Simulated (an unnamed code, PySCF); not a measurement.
Complex: H2O (SMILES O) (first 3 atoms) with CH4O (SMILES CO); geometry from B3LYP-D3(BJ)/def2-TZVP.
(charge 0, multiplicity 1):
```xyz
9

O      0.14488    -0.00836    -0.15267
H     -0.32317    -0.70631    -0.62398
H     -0.14575     0.81884    -0.55223
C      0.64971    -0.25063     3.43851
O     -0.51654    -0.06248     2.66025
H      1.15171    -1.20006     3.21446
H      0.34596    -0.26628     4.48564
H      1.37517     0.56155     3.30555
H     -0.26326    -0.04801     1.72473
```

Basis-set superposition error: the interaction energy with monomers in their own basis, and in the dimer's basis (counterpoise).

Run with the unnamed code (Gaussian orbitals); PySCF for 6-31G* rows.

```csv
level,uncorrected (kcal/mol),counterpoise (kcal/mol),difference
HF/6-31G*,-5.64,-4.65,0.98
HF/aug-cc-pVDZ,-3.65,-3.38,0.27
HF/aug-cc-pVQZ,-3.45,-3.41,0.03
SVWN5/def2-TZVPPD,-8.03,-7.96,0.07
revPBE/def2-TZVPPD,-3.32,-3.28,0.04
r2SCAN/def2-TZVPPD,-5.22,-5.18,0.04
B3LYP/def2-TZVPPD,-4.44,-4.40,0.04
CAM-B3LYP/def2-TZVPPD,-5.17,-5.12,0.04
SCS-MP2/aug-cc-pVDZ,-4.97,-3.96,1.01
SCS-MP2/aug-cc-pVQZ,-4.73,-4.44,0.29
```

The error is largest for SCS-MP2/aug-cc-pVDZ (1.01 kcal/mol) and smallest for HF/aug-cc-pVQZ (0.03 kcal/mol).

The unnamed code is a first-principles code.
